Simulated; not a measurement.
System: solid ammonia. Method: PBEsol-D3(BJ) (plane waves, PAW).

Numerical settings: plane-wave cutoff 520 eV, 8×8×8 k mesh, Fermi–Dirac smearing 0.01 eV, scalar-relativistic PAW data made under PBE.

Shape and atoms are relaxed at each volume.

The direct gap at Γ against volume; x = 100 ln(V/7.171 Å³). One gap is withheld.

```tsv
V (Å³/atom)	x	gap (eV)
6.884	-4.08	4.636
7.028	-2.01	4.579
7.171	0.00	4.525
7.315	1.99	4.474
7.458	3.92	?
```

Problem. Fit a straight line to the rows shown, give the volume deformation potential and predict the withheld gap.

Solution. Means of the 4 rows: x̄ = -1.025, ȳ = 4.5535 eV. Σ(x − x̄)(y − ȳ) = -0.5461 and Σ(x − x̄)² = 20.444, so the slope is -0.0267 eV per unit of x, and dE_g/d ln V = -2.7 eV. At x = 3.92: 4.5535 + (-0.0267) × (3.92 − (-1.025)) = 4.421 eV. The run gives 4.430 eV, 0.009 eV above the line, as the curve bends the same way over all rows.

Note: the bulk modulus comes from volumes at which shape and atoms were relaxed.

The program is a first-principles code.
